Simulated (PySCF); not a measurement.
**Calculated properties of methyl propionate, `CCC(=O)OC`**

Compound: methyl propionate, C₄H₈O₂.
Bonds: C1–C2, C2–C3, C3–O4 (double), C3–O5, O5–C6. Hydrogens: H7, H8, H9 on C1; H10, H11 on C2; H12, H13, H14 on C6.

Some functional groups and rings: ester.

From GFN2-xTB geometry:

```
Point group of the GFN2-xTB geometry                  : Cs
Rotational constants A, B, C of the GFN2-xTB geometry : 9.591, 2.163, 1.825 GHz
```

**PBE0/def2-SVPD ground state and vertical TDDFT (core frozen in the response) (PySCF)**

```
Dipole moment                                                     : 1.79 D
HOMO energy                                                       : -8.08 eV
LUMO energy                                                       : 0.30 eV
HOMO–LUMO gap                                                     : 8.38 eV
Lowest singlet excitation                                         : 6.01 eV (206 nm, f = 0.001)
Strongest line among the 8 lowest singlet transitions             : S3 at 8.05 eV (154 nm, f = 0.106)
Lowest triplet excitation (Tamm–Dancoff)                          : 5.45 eV
Static isotropic polarisability                                   : 56.7 au
Electronic spatial extent ⟨r²⟩ about the centre of nuclear charge : 690 bohr²
```

PBE0/pcSseg-1 ground state and GIAO shieldings, non-relativistic (PySCF):

```
Lowest Hirshfeld atomic charge                              : -0.25 e on O4
Highest Hirshfeld atomic charge                             : +0.22 e on C3
13C chemical shifts (computed TMS as zero) by class         : 181.2 (C3), 53.6 (C6), 30.3 (C2), 10.6 (C1) ppm
1H chemical shifts (computed TMS as zero) by class          : 3.85 (H12/H13/H14), 2.34 (H10/H11), 1.12 (H7/H8/H9) ppm
Isotropic shieldings of nuclei other than C and H, by class : -102 (O4), 149 (O5) ppm
Mayer bond orders between heavy atoms                       : C1–C2 1.06, C2–C3 0.96, C3–O4 1.96, C3–O5 1.09, O5–C6 0.87
```

Monoisotopic mass from the formula: 88.0524 u.

No computed singlet falls in the visible range (750 to 380 nm, 1.65 to 3.26 eV); S1 lies 2.75 eV above its blue end. The rotational constants make it an asymmetric top with κ = (2B − A − C)/(A − C) = -0.91, nearer the prolate limit (−1). The vertical singlet–triplet gap S1 − T1 is 0.56 eV (TDDFT singlet less Tamm–Dancoff triplet; S1: HOMO→LUMO, weight 0.98; T1: HOMO→LUMO, weight 0.98). S1 lies 2.37 eV below the HOMO–LUMO gap; its leading configuration is HOMO→LUMO, weight 0.98. The principal polarisabilities are 45.7, 55.3 and 69.0 au; their mean is the isotropic value. In wavenumbers S1 is 48500 cm⁻¹ (1 eV = 8065.54 cm⁻¹). The largest Löwdin shares of the HOMO are 0.65 on O4, 0.10 on O5, 0.10 on C2 and 0.09 on C3. With B = h/(8π²I), that is 505.379 GHz u Å² over I, the principal moments of inertia are 52.7, 233.7 and 276.9 u Å² (most abundant isotopes); the inertial defect Ic − Ia − Ib is -9.5 u Å² (zero for a rigid planar frame, negative otherwise).

Geometry: GFN2-xTB, one conformer, isolated molecule. NMR classes are plain means over equivalent atoms (diastereotopic ones count apart unless rotation or inversion swaps them), as if these changed places fast; in this geometry the members of some classes differ.

For the NMR shielding job (PBE0/pcSseg-1), the run took 18 s wall on an x86-64 server with one thread, shared host.

The values belong to the conformer `[CH3:1][CH2:2][C:3](=[O:4])[O:5][CH3:6]`: C1–C2–C3–O4 0°, C2–C3–O5–C6 180°.
